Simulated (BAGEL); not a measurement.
# C3H3F3 (3,3,3-trifluoropropene): HF/3-21G (density fitting with cc-pvqz-jkfit)

Aim: the vertical singlet–triplet gap of C3H3F3 (3,3,3-trifluoropropene) at HF/3-21G (density fitting with cc-pvqz-jkfit), from 2 runs. 

Program for the calculation: BAGEL 1.2.2.

## (1) The molecule

C3H3F3 has 9 atoms, charge 0, and is taken as a singlet. As SMILES, `C=CC(F)(F)F`. The coordinates come from a PBE0-D4/def2-TZVP relaxation.

Bond lengths: C1–C2 1.320 Å, C2–C3 1.492 Å, C3–F4 1.342 Å, C3–F5 1.342 Å, C3–F6 1.335 Å, C1–H7 1.083 Å, C1–H8 1.083 Å, C2–H9 1.084 Å. Some angles: C1–C2–C3 123.3°, C2–C3–F4 111.0°, C2–C3–F5 111.0°, C2–C3–F6 113.1°, F4–C3–F5 106.7°, F4–C3–F6 107.4°, F5–C3–F6 107.4°, C1–C2–H9 122.6°, C3–C2–H9 114.1°, C2–C1–H7 121.5°.

## (2) The energy at HF/3-21G (density fitting with cc-pvqz-jkfit)

input.json

```json
{ "bagel": [

{
  "title": "molecule",
  "basis": "3-21g",
  "df_basis": "cc-pvqz-jkfit",
  "angstrom": true,
  "geometry": [
    { "atom": "C", "xyz": [    0.185110,   -1.279250,    0.558490 ] },
    { "atom": "C", "xyz": [   -0.498610,   -0.194110,    0.244670 ] },
    { "atom": "C", "xyz": [    0.092490,    0.961700,   -0.490280 ] },
    { "atom": "F", "xyz": [   -0.564360,    1.187930,   -1.638800 ] },
    { "atom": "F", "xyz": [    0.002970,    2.088280,    0.233990 ] },
    { "atom": "F", "xyz": [    1.380490,    0.784820,   -0.795380 ] },
    { "atom": "H", "xyz": [    1.229760,   -1.386130,    0.292520 ] },
    { "atom": "H", "xyz": [   -0.283400,   -2.095970,    1.093340 ] },
    { "atom": "H", "xyz": [   -1.544440,   -0.067270,    0.501440 ] }
  ]
},
{ "title": "hf" },
{ "title": "print", "file": "orbitals.molden", "orbitals": true }

]}
```

Command:

```
$ BAGEL_NUM_THREADS=1 BAGEL input.json > input.out
```

What it wrote:

```text
* using 1 threads per process

  ===============================================================
  ===============================================================

  *** Geometry ***

  { "atom" : "C", "xyz" : [      0.349807,     -2.417432,      1.055393 ] },
  { "atom" : "C", "xyz" : [     -0.942236,     -0.366815,      0.462359 ] },
  { "atom" : "C", "xyz" : [      0.174781,      1.817350,     -0.926495 ] },
  { "atom" : "F", "xyz" : [     -1.066486,      2.244862,     -3.096883 ] },
  { "atom" : "F", "xyz" : [      0.005612,      3.946277,      0.442177 ] },
  { "atom" : "F", "xyz" : [      2.608748,      1.483095,     -1.503050 ] },
  { "atom" : "H", "xyz" : [      2.323910,     -2.619406,      0.552783 ] },
  { "atom" : "H", "xyz" : [     -0.535548,     -3.960809,      2.066113 ] },
  { "atom" : "H", "xyz" : [     -2.918569,     -0.127122,      0.947584 ] },

  Number of auxiliary basis functions:      789

  Since a DF basis is specified, we compute 2- and 3-index integrals:
    o Being stored without compression. Storage requirement is 0.023 GB

  Number of basis functions:       60
  Number of electrons      :       48

    * METHOD: MOLECULE                             0.61

  *** RHF ***

  === Nuclear Repulsion ===
   252.9053320970

      * DIIS with orbital gradients will be used.

  === RHF iteration (3-21g) ===
      0       -411.20158130          0.02779255           0.10
      1       -411.35811855          0.01573010           0.09
      2       -411.41295382          0.00161885           0.09
      3       -411.41415371          0.00049500           0.09
      4       -411.41424613          0.00011959           0.09
      5       -411.41425489          0.00003844           0.09
      6       -411.41425555          0.00001310           0.09
      7       -411.41425566          0.00000296           0.09
      8       -411.41425566          0.00000145           0.09
      9       -411.41425566          0.00000051           0.09
     10       -411.41425566          0.00000016           0.09
     11       -411.41425566          0.00000008           0.09
     12       -411.41425566          0.00000002           0.09
     13       -411.41425566          0.00000001           0.09
    * SCF iteration converged.

    * Permanent dipole moment:
           (    0.257436,     1.006200,    -0.561595) a.u.

    * METHOD: HF                                   1.46

    * METHOD: PRINT                                0.01

  ===============================================================
```

It took 2.2 s on 1 thread of Arm Neoverse V1, shared host; peak memory 0.13 GiB.

## (3) The triplet at the same level

Edit input.json of step 2 so:

```diff
@@ -6,3 +6,3 @@
   "df_basis": "cc-pvqz-jkfit",
-  "angstrom": true,
+  "angstrom": "true",
   "geometry": [
@@ -19,4 +19,4 @@
 },
-{ "title": "hf" },
-{ "title": "print", "file": "orbitals.molden", "orbitals": true }
+{ "title": "uhf", "nopen": 2 },
+{ "title": "print", "file": "orbitals.molden", "orbitals": "true" }
```

Command:

```
$ BAGEL_NUM_THREADS=1 BAGEL input.json > input.out
```

What it wrote:

```text
* using 1 threads per process

  ===============================================================
  ===============================================================

  *** Geometry ***

  { "atom" : "C", "xyz" : [      0.349807,     -2.417432,      1.055393 ] },
  { "atom" : "C", "xyz" : [     -0.942236,     -0.366815,      0.462359 ] },
  { "atom" : "C", "xyz" : [      0.174781,      1.817350,     -0.926495 ] },
  { "atom" : "F", "xyz" : [     -1.066486,      2.244862,     -3.096883 ] },
  { "atom" : "F", "xyz" : [      0.005612,      3.946277,      0.442177 ] },
  { "atom" : "F", "xyz" : [      2.608748,      1.483095,     -1.503050 ] },
  { "atom" : "H", "xyz" : [      2.323910,     -2.619406,      0.552783 ] },
  { "atom" : "H", "xyz" : [     -0.535548,     -3.960809,      2.066113 ] },
  { "atom" : "H", "xyz" : [     -2.918569,     -0.127122,      0.947584 ] },

  Number of auxiliary basis functions:      789

  Since a DF basis is specified, we compute 2- and 3-index integrals:
    o Being stored without compression. Storage requirement is 0.023 GB

  Number of basis functions:       60
  Number of electrons      :       48

    * METHOD: MOLECULE                             0.60

  *** Open-shell HF ***

  === Nuclear Repulsion ===
   252.9053320970

      * DIIS with orbital gradients will be used.

  === UHF iteration (3-21g) ===
      0       -411.06759649          0.05420153           0.19
      1       -411.22613782          0.03028901           0.18
      2       -411.26435122          0.01691958           0.18
      3       -411.28046370          0.00102350           0.18
      4       -411.28095949          0.00021615           0.18
      5       -411.28103146          0.00008171           0.18
      6       -411.28106459          0.00001574           0.18
      7       -411.28107021          0.00000890           0.18
      8       -411.28107193          0.00000396           0.18
      9       -411.28107268          0.00000109           0.18
     10       -411.28107272          0.00000046           0.18
     11       -411.28107272          0.00000020           0.18
     12       -411.28107273          0.00000009           0.18
     13       -411.28107273          0.00000004           0.18
     14       -411.28107273          0.00000002           0.18
     15       -411.28107273          0.00000001           0.18
    * SCF iteration converged.

    * S^2 (UHF) is 2.0186

    * Permanent dipole moment:
           (    0.356419,     0.862970,    -0.522834) a.u.

    * METHOD: UHF                                  3.08

    * METHOD: PRINT                                0.01

  ===============================================================
```

It took 3.9 s on 1 thread of Arm Neoverse V1, shared host; peak memory 0.13 GiB.

## (4) Summary of results

Level: HF/3-21G (density fitting with cc-pvqz-jkfit).

| quantity | value |
| --- | --- |
| singlet: total energy | -411.41426 Eh |
| singlet: dipole moment | 3.00 D |
| singlet: HOMO energy | -11.53 eV |
| singlet: LUMO energy | 3.63 eV |
| singlet: HOMO–LUMO gap | 15.17 eV |
| triplet: total energy | -411.28107 Eh |
| triplet: dipole moment | 2.72 D |
| triplet: ⟨S²⟩ | 2.019 |
| vertical energy of the triplet above the singlet | 3.624 eV |

In words: At this shape the triplet lies 3.62 eV (84 kcal/mol) above the singlet.
